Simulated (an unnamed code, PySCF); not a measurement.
System: sum formula SiOF2, net charge 0, singlet state. 
Geometry from a B3LYP-D3(BJ)/def2-TZVP (unnamed code) optimisation:
```xyz
4

Si     0.1224    -0.0385    -0.0248
O      1.5315    -0.4819    -0.3108
F     -0.6987    -0.2461     1.2977
F     -0.8530     0.7344    -0.9829
```


Quantity: enthalpy of formation at 298 K (from the atomisation energy, B3LYP-D3(BJ)/def2-TZVP harmonic zero-point and thermal terms from PySCF, and the atoms' enthalpies of formation in the G2/97 table, which holds older values for B and Si; no spin-orbit terms, and no core term in the frozen-core levels), in kcal/mol. Valence correlation only, unless marked. Open shells are spin-unrestricted. No spin-orbit coupling. Non-relativistic. The coupled-cluster limit lacks core correlation, which all-electron functionals hold. CBS marks a two-point X^-3 extrapolation of the correlation energy; Hartree-Fock from the larger set.

```json
[
 {"level": "TPSS/def2-TZVPD", "program": "PySCF", "enthalpy of formation at 298 K (kcal/mol)": "-207.1"},
 {"level": "BHLYP-D4/def2-TZVPD", "program": "unnamed code + dftd4", "enthalpy of formation at 298 K (kcal/mol)": "-180.7"},
 {"level": "LC-wPBE-D4/def2-TZVPD", "program": "unnamed code + dftd4", "enthalpy of formation at 298 K (kcal/mol)": "-211.4"},
 {"level": "PBE-QIDH/def2-TZVPD", "program": "unnamed code", "enthalpy of formation at 298 K (kcal/mol)": "-204.6"},
 {"level": "MP2/cc-pV(D+d)Z", "program": "unnamed code", "enthalpy of formation at 298 K (kcal/mol)": "-181.9"}
]
```

Question: What does CCSD(T)/CBS(cc-pV(T+d)Z,cc-pV(Q+d)Z) (unnamed code) give?

Answer: -218.0 kcal/mol, so MP2/cc-pV(D+d)Z differs from it by 36.1 kcal/mol.
